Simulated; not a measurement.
Geometry optimisation of C4H10S (`CCCCS`).

```yaml
crystal:
  periodic: [false, false, false]
  atoms:
    - {symbol: C, position_ang: [-2.197628, 0.033314, 0.148214]}
    - {symbol: C, position_ang: [-0.861166, 0.019507, -0.595260]}
    - {symbol: C, position_ang: [0.349728, 0.093339, 0.342850]}
    - {symbol: C, position_ang: [1.686429, 0.060877, -0.395888]}
    - {symbol: S, position_ang: [3.158706, 0.238173, 0.685802]}
    - {symbol: H, position_ang: [-2.280936, -0.827022, 0.844908]}
    - {symbol: H, position_ang: [-3.056619, -0.018768, -0.550720]}
    - {symbol: H, position_ang: [-2.313125, 0.957382, 0.752257]}
    - {symbol: H, position_ang: [-0.788421, -0.899525, -1.219005]}
    - {symbol: H, position_ang: [-0.822318, 0.870950, -1.311134]}
    - {symbol: H, position_ang: [0.310760, -0.754425, 1.063809]}
    - {symbol: H, position_ang: [0.298947, 1.016046, 0.960945]}
    - {symbol: H, position_ang: [1.766030, 0.916327, -1.099729]}
    - {symbol: H, position_ang: [1.785668, -0.860390, -1.007793]}
    - {symbol: H, position_ang: [2.941944, -0.896384, 1.410045]}
basis:
  gaussian: {orbitals: def2-TZVP}
hamiltonian: {xc: pbe0, dispersion: d4}
relax: {f_tol: 0.005, max_steps: 150}
```

```sh
$ dft run in.yaml --threads 4 --pin off --events-out ev --progress --plain
```

It prints (some lines left out):

```
Functional definition: PBE0
mean field -15139.60277597 eV, -556.3701400255 hartree, gradient 3.9e-5 eV, S^2 0.000000; 0 other end points of the search recorded, 0 dependent functions left out
relax step   1: F+E_penalty+E_count = -15139.84138634 eV  Δ(F+E_penalty+E_count) = +0.000e0 eV  max|allowed force component| = 5.285e-1 eV/Å  Δτ_max = 0.0000 Å  (28 SCF iters, accepted)
mean field -15139.65686062 eV, -556.3721275999 hartree, gradient 1.2e-5 eV, S^2 0.000000; 0 other end points of the search recorded, 0 dependent functions left out
relax step   2: F+E_penalty+E_count = -15139.89712302 eV  Δ(F+E_penalty+E_count) = -5.574e-2 eV  max|allowed force component| = 1.731e-1 eV/Å  Δτ_max = 0.0318 Å  (31 SCF iters, accepted)
mean field -15139.66260947 eV, -556.3723388662 hartree, gradient 1.1e-5 eV, S^2 0.000000; 0 other end points of the search recorded, 0 dependent functions left out
relax step   3: F+E_penalty+E_count = -15139.90302030 eV  Δ(F+E_penalty+E_count) = -5.897e-3 eV  max|allowed force component| = 7.682e-2 eV/Å  Δτ_max = 0.0135 Å  (32 SCF iters, accepted)
mean field -15139.66286529 eV, -556.3723482675 hartree, gradient 1.1e-5 eV, S^2 0.000000; 0 other end points of the search recorded, 0 dependent functions left out
relax step   4: F+E_penalty+E_count = -15139.90348536 eV  Δ(F+E_penalty+E_count) = -4.651e-4 eV  max|allowed force component| = 3.172e-2 eV/Å  Δτ_max = 0.0056 Å  (32 SCF iters, accepted)
mean field -15139.66290030 eV, -556.3723495538 hartree, gradient 1.1e-5 eV, S^2 0.000000; 0 other end points of the search recorded, 0 dependent functions left out
relax step   5: F+E_penalty+E_count = -15139.90351473 eV  Δ(F+E_penalty+E_count) = -2.937e-5 eV  max|allowed force component| = 3.954e-3 eV/Å  Δτ_max = 0.0062 Å  (31 SCF iters, accepted)
mean field -15139.66290030 eV, -556.3723495538 hartree, gradient 1.1e-5 eV, S^2 0.000000; 1 other end points of the search recorded, 0 dependent functions left out
Total energy: -15139.90354861 eV, -556.3811932163 hartree
Atom 0 at    -2.177477     0.034543     0.145970 Å, force    -0.001312     0.000803    -0.002080 eV/Å
Atom 1 at    -0.850129     0.015459    -0.592014 Å, force    -0.001331     0.001541     0.001337 eV/Å
Atom 2 at     0.344191     0.092684     0.347086 Å, force     0.003657    -0.000311    -0.001996 eV/Å
Atom 3 at     1.667631     0.064728    -0.391749 Å, force     0.003954    -0.003616     0.003578 eV/Å
Atom 4 at     3.123225     0.226903     0.673829 Å, force    -0.000361    -0.000233    -0.000721 eV/Å
Atom 5 at    -2.257200    -0.810938     0.834811 Å, force     0.000200    -0.001289     0.000566 eV/Å
Atom 6 at    -3.021307    -0.019292    -0.545320 Å, force    -0.001011    -0.001190    -0.000562 eV/Å
Atom 7 at    -2.287248     0.949470     0.734476 Å, force     0.000842     0.001011     0.000896 eV/Å
Atom 8 at    -0.777785    -0.895362    -1.197484 Å, force    -0.001121     0.000104    -0.001133 eV/Å
Atom 9 at    -0.808875     0.852886    -1.298062 Å, force     0.000511     0.000231    -0.000231 eV/Å
Atom 10 at     0.307537    -0.744523     1.053961 Å, force    -0.001962    -0.000690     0.002488 eV/Å
Atom 11 at     0.289528     1.004095     0.951196 Å, force    -0.002731     0.000635    -0.000044 eV/Å
Atom 12 at     1.740482     0.912505    -1.078872 Å, force     0.000571     0.001772     0.000504 eV/Å
Atom 13 at     1.763233    -0.840720    -0.995561 Å, force    -0.002221    -0.000802    -0.002022 eV/Å
Atom 14 at     2.922193    -0.893038     1.387035 Å, force     0.002314     0.002033    -0.000580 eV/Å
Dipole moment:    -0.327018    -0.149483    -0.103132 e Å
```

It took 12 s on 4 threads of a server CPU on a shared host, with 0.63 GiB of host memory at the peak.

Hardware for the timed runs behind this: 4 threads of Arm Neoverse V1. The machines were shared with other jobs. The program was a development build.
